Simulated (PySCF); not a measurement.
Gas-phase reaction: vinylsilane + C4H6 (cyclic) → ethylsilane + 2 C2H2 (acetylene)

Method: PySCF energies (xtb for GFN2) plus ideal-gas RRHO corrections (1 bar). † marks an energy on the PBE0/def2-TZVP geometry and frequencies; other levels use their own. MP2 freezes the core. 6-31G* has spherical d functions here. All species are closed-shell singlets. B3LYP is the form with VWN-RPA correlation. MP2 isn't extrapolated to the basis-set limit; its ΔH°(298 K) is 175.8 kJ in def2-SVP and 164.3 kJ in def2-TZVPP. The harmonic model lacks anharmonicity and excited electronic states, which grow with temperature; levels with a mode under 35 cm⁻¹ are left out. Internal rotation in vinylsilane, ethylsilane is treated as a harmonic vibration of one conformer, which makes the entropy rough.

ΔH° and ΔS° at 298 K: B3LYP/6-31G* 209 kJ, 154 J/K; GFN2-xTB 208 kJ, 149 J/K; MP2/def2-TZVPP† 164 kJ, 150 J/K; PBE/def2-TZVP† 204 kJ, 150 J/K; PBE0/def2-SVP† 245 kJ, 150 J/K.

With the heat capacities included, give log10 K (1 bar) at 800, 1600, 1800, 2000, 2500 K from B3LYP/6-31G*, GFN2-xTB, MP2/def2-TZVPP†, PBE/def2-TZVP†, PBE0/def2-SVP†.


| T (K) | B3LYP/6-31G* | GFN2-xTB | MP2/def2-TZVPP† | PBE/def2-TZVP† | PBE0/def2-SVP† |
|---|---|---|---|---|---|
| 800 | -5.1 | -5.4 | -2.5 | -5.0 | -7.7 |
| 1600 | 1.9 | 1.6 | 3.1 | 1.8 | 0.5 |
| 1800 | 2.7 | 2.3 | 3.7 | 2.6 | 1.4 |
| 2000 | 3.3 | 2.9 | 4.2 | 3.2 | 2.1 |
| 2500 | 4.4 | 4.0 | 5.1 | 4.3 | 3.4 |
